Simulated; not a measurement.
Compare A (`C/C=C(\F)CF`) with its isomer B (`F[C@@H]1CC[C@H]1F`).

Isolated molecules relaxed with PBE0-D4/def2-TZVP; ΔE leaves out vibrations. CBS: MP2 limit from def2 TZ/QZ plus the TZ coupled-cluster correction, frozen cores. Functionals use def2-TZVPP. Each species was taken in one conformer, which may not be the lowest.

A:

Z-matrix (Å, degrees):
```
C
C 1 1.489
H 1 1.094 2 110.8
H 1 1.094 2 110.8 3 118.4
H 1 1.090 2 111.7 3 -120.8
C 2 1.319 1 125.3 3 120.6
H 2 1.084 1 119.1 3 -59.4
C 6 1.490 2 128.2 1 -180.0
F 6 1.348 2 122.0 1 -0.0
F 8 1.372 6 111.0 2 -0.1
H 8 1.096 6 110.0 2 120.3
H 8 1.096 6 110.0 2 -120.4
```

B:

```xyz
12

F     0.498   -2.124   -0.576
C     0.411   -0.757   -0.584
C     0.884    0.000    0.659
C    -0.280    0.984    0.410
C    -0.958   -0.135   -0.384
F    -1.671    0.210   -1.501
H     0.878   -0.383   -1.501
H     0.720   -0.601    1.555
H     1.901    0.388    0.660
H    -0.811    1.390    1.269
H     0.013    1.797   -0.256
H    -1.586   -0.771    0.248
```

(1) Which isomer does CCSD(T)/CBS put lower? Give the gap. (Best estimate.)

(2) Give E(B) − E(A) in kJ/mol with B2PLYP, MP2/def2-TZVPP, CCSD(T)/def2-TZVPP, r2SCAN-D4, ωB97M-V, CCSD(T)/def2-SVP, LDA (SPW92). (Best estimate.)

(3) Does the order hold for the free energy at 298.15 K (harmonic terms from PBE0-D4)? (An estimate is asked.)

Largest T1 diagnostic: 0.011.

Results:

(1) The program gave: A, by 1.0 kJ/mol. So small a gap doesn't settle the order.

(2) Computed: B2PLYP 10.7, MP2/def2-TZVPP -6.1, CCSD(T)/def2-TZVPP 0.2, r2SCAN-D4 5.4, ωB97M-V -2.6, CCSD(T)/def2-SVP 3.5, LDA (SPW92) -12.4. The order is the other way round with MP2/def2-TZVPP, ωB97M-V, LDA (SPW92).

(3) The calculation gave: Yes: G(B) − G(A) = +13.2 kJ/mol, for one conformer each.

From r2SCAN to r2SCAN0 (25 % exact exchange), in def2-TZVPP and without D4, E(B) − E(A) moves by −8.5 kJ/mol. In def2-TZVPP, CCSD(T) changes the Hartree–Fock value by −13.6 kJ/mol (the triples alone add +0.8 kJ/mol) and MP2 changes it by −19.9 kJ/mol.

Wall times of runs on species here (12 atoms): PBE0-D4/def2-TZVPP single point (2 runs), 1.1 to 4.9 s each; r2SCAN-D4/def2-TZVPP single point (2 runs), 1.6 to 8.5 s each; CCSD(T)/def2-SVP single point (2 runs), 2.9 to 17 s each; wB97M-V/def2-TZVPP single point (2 runs), 3.6 to 20 s each; PBE0-D4/def2-TZVP vibrational analysis (2 runs), 68 s to 4.8 min each; CCSD(T)/def2-TZVPP single point (2 runs), 78 s to 8.4 min each. They ran on 4 threads of AMD EPYC 9R45 (where recorded). Some hosts were shared, so the times are rough. The program was a development build.
